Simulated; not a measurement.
# H6PSi (charge +1): composite energy at a relaxed geometry

A script is to give a composite energy at a relaxed geometry; the system is H6PSi (charge +1). SMILES: [SiH3][PH3+].

All numbers are computed with an electronic-structure code through its Python package. The levels of theory stand in the script.

## Step 1: The structure

Bond lengths: Si1–P2 2.191 Å, Si1–H3 1.486 Å, Si1–H4 1.486 Å, Si1–H5 1.486 Å, P2–H6 1.412 Å, P2–H7 1.411 Å, P2–H8 1.411 Å. Angles: Si1–P2–H6 113.1°, Si1–P2–H7 113.1°, Si1–P2–H8 113.1°, H6–P2–H7 105.6°, H6–P2–H8 105.6°, H7–P2–H8 105.6°, P2–Si1–H3 110.1°, P2–Si1–H4 110.1°, P2–Si1–H5 110.1°, H3–Si1–H4 108.8°, H3–Si1–H5 108.8°, H4–Si1–H5 108.8°.

The script holds or builds the structure itself.

## Step 2: Script

composite_h6psi.py reads:

```python
# -*- coding: utf-8 -*-
"""Relax H6PSi(+) cheaply, then refine its energy."""

import dft
import numpy as np

BASIS = "def2-SVP"
FUNCTIONAL = "b3lyp"
NET_CHARGE = 1

geometry_ang = [
    ("Si", (-1.1041, 0.1249, -0.0186)),
    ("P", (1.0727, -0.1213, 0.0181)),
    ("H", (-1.7055, -0.7933, -1.0199)),
    ("H", (-1.4543, 1.5229, -0.3794)),
    ("H", (-1.6759, -0.1826, 1.3177)),
    ("H", (1.4757, -1.4314, 0.3553)),
    ("H", (1.7095, 0.7247, 0.9514)),
    ("H", (1.6819, 0.1562, -1.2245)),
]
molecule = dft.Crystal.molecule()
for symbol, xyz in geometry_ang:
    molecule = molecule.atom(symbol, xyz)

calculation = (
    molecule.calculation()
    .basis(gaussian=BASIS)
    .functional(FUNCTIONAL)
    .charge(NET_CHARGE)
)
symbols = [site.symbol for site in molecule.cartesian_sites]
start = np.array([site.position_ang for site in molecule.cartesian_sites], dtype=float)
data = calculation.relax(force_tolerance=0.01).run(threads=1).report
end = np.array(data["positions_ang"])
print("final positions (A) and the move of each atom")
for symbol, xyz, old in zip(symbols, end, start):
    print(f"{symbol:2s} {xyz[0]:10.5f} {xyz[1]:10.5f} {xyz[2]:10.5f}   {np.linalg.norm(xyz - old):7.4f}")

minimum = dft.Crystal.molecule()
for symbol, place in zip(symbols, end):
    minimum = minimum.atom(symbol, place.tolist())
at_minimum = minimum.calculation().charge(NET_CHARGE)
# MP2 extrapolated to the basis limit, plus the small-basis difference CCSD(T) - MP2
level = lambda method, basis: at_minimum.basis(gaussian=basis).correlation(method).run(threads=1).report
small, large, cluster = level("mp2", "cc-pVDZ"), level("mp2", "cc-pVTZ"), level("ccsd_t", "cc-pVDZ")
corr = lambda each: (each["free_energy_ev"] - each["reference_energy_ev"]) / 27.211386246
mp2_limit = (27 * corr(large) - 8 * corr(small)) / 19
pieces = {"HF / cc-pVTZ": large["reference_energy_ev"] / 27.211386246, "MP2 correlation, DZ-TZ limit": mp2_limit, "CCSD(T) - MP2 / cc-pVDZ": corr(cluster) - corr(small)}
for name, value in pieces.items():
    print(f"{name:32s} {value:14.6f} Ha")
print(f"{'sum':32s} {sum(pieces.values()):14.6f} Ha")
print("T1 diagnostic", round(cluster["correlation"]["coupled_cluster"]["t1_diagnostic"], 4))
```

## Step 3: What the engine is handed

The package turns the script's settings into the engine's input (first run):

```yaml
crystal:
  periodic: [false, false, false]
  atoms:
    - { symbol: Si, position_ang: [-1.1041, 0.1249, -0.0186] }
    - { symbol: P, position_ang: [1.0727, -0.1213, 0.0181] }
    - { symbol: H, position_ang: [-1.7055, -0.7933, -1.0199] }
    - { symbol: H, position_ang: [-1.4543, 1.5229, -0.3794] }
    - { symbol: H, position_ang: [-1.6759, -0.1826, 1.3177] }
    - { symbol: H, position_ang: [1.4757, -1.4314, 0.3553] }
    - { symbol: H, position_ang: [1.7095, 0.7247, 0.9514] }
    - { symbol: H, position_ang: [1.6819, 0.1562, -1.2245] }
basis:
  gaussian:
    orbitals: def2-SVP
hamiltonian:
  xc: b3lyp
total_charge: 1.0
relax:
  f_tol: 0.01
```

## Step 4: Launch

Launch:

```bash
> python composite_h6psi.py
```

Output:

```text
final positions (A) and the move of each atom
Si   -1.25787    0.14229   -0.02121    0.1548
P     1.06945   -0.12095    0.01806    0.0033
H    -1.66454   -0.83404   -1.05548    0.0678
H    -1.40417    1.56698   -0.39156    0.0679
H    -1.63386   -0.20099    1.36771    0.0679
H     1.48411   -1.42825    0.35436    0.0090
H     1.71718    0.72087    0.94858    0.0090
H     1.68970    0.15419   -1.22035    0.0091
HF / cc-pVTZ                        -632.941839 Ha
MP2 correlation, DZ-TZ limit          -0.303592 Ha
CCSD(T) - MP2 / cc-pVDZ               -0.056913 Ha
sum                                 -633.302344 Ha
T1 diagnostic 0.0111
```

Wall time 15 s (1 thread of Arm Neoverse V1, shared host); peak memory 0.3 GiB.

## Step 5: How the relaxation of run 0 went

Step by step:

```
step  energy from step 1 (eV)  largest force component (eV/Å)
   1                   0.0000                          2.8865
   2                  -0.2029                          0.5806
   3                  -0.2432                          0.1542
   4                  -0.2454                          0.0139
   5                  -0.2454                          0.0014
```

Step 1 is the start.

Before: Bond lengths: Si1–P2 2.191 Å, Si1–H3 1.486 Å, Si1–H4 1.486 Å, Si1–H5 1.486 Å, P2–H6 1.412 Å, P2–H7 1.411 Å, P2–H8 1.411 Å. Angles: Si1–P2–H6 113.1°, Si1–P2–H7 113.1°, Si1–P2–H8 113.1°, H6–P2–H7 105.6°, H6–P2–H8 105.6°, H7–P2–H8 105.6°, P2–Si1–H3 110.1°, P2–Si1–H4 110.1°, P2–Si1–H5 110.1°, H3–Si1–H4 108.8°, H3–Si1–H5 108.8°, H4–Si1–H5 108.8°.

After: Bond lengths: Si1–P2 2.342 Å, Si1–H3 1.479 Å, Si1–H4 1.479 Å, Si1–H5 1.479 Å, P2–H6 1.412 Å, P2–H7 1.412 Å, P2–H8 1.412 Å. Angles: Si1–P2–H6 113.6°, Si1–P2–H7 113.6°, Si1–P2–H8 113.6°, H6–P2–H7 105.1°, H6–P2–H8 105.1°, H7–P2–H8 105.1°, P2–Si1–H3 102.2°, P2–Si1–H4 102.2°, P2–Si1–H5 102.2°, H3–Si1–H4 115.7°, H3–Si1–H5 115.7°, H4–Si1–H5 115.7°.

Run 0 is this relaxation; the runs after it count from 1.

## Step 6: What each run gave

The 3 runs, in the order started:

```tsv
run	basis	method	energy (eV)	iterations in all	CPU time (s)
1	cc-pVDZ	mp2	-17228.4167	10	0.55
2	cc-pVTZ	mp2	-17230.8613	12	2.1
3	cc-pVDZ	ccsd_t	-17229.9654	15	1.3
```

## Step 7: Results

| quantity | value |
| --- | --- |
| T1 diagnostic | 0.0111 |
| composite energy | -633.302344 Ha |
| runs compared | 3 |

What this shows: All 3 runs converged (10 to 15 cycles). A T1 diagnostic under about 0.02 supports a single-reference treatment, as here. Run 0: After 4 moves the largest shift is 0.155 Å, of atom 1 (Si). The sum leaves out core correlation, relativity, the Hartree-Fock basis error and zero-point energy; a DZ-TZ extrapolation is rough. b3lyp holds the VWN-RPA fit, as in Gaussian; the form of ORCA and Turbomole is b3lyp5. Inner cores stay frozen, so this is valence correlation. For Al to Cl the sets with a tight d function, cc-pV(X+d)Z, are usual. An extrapolation from small basis sets is rough.
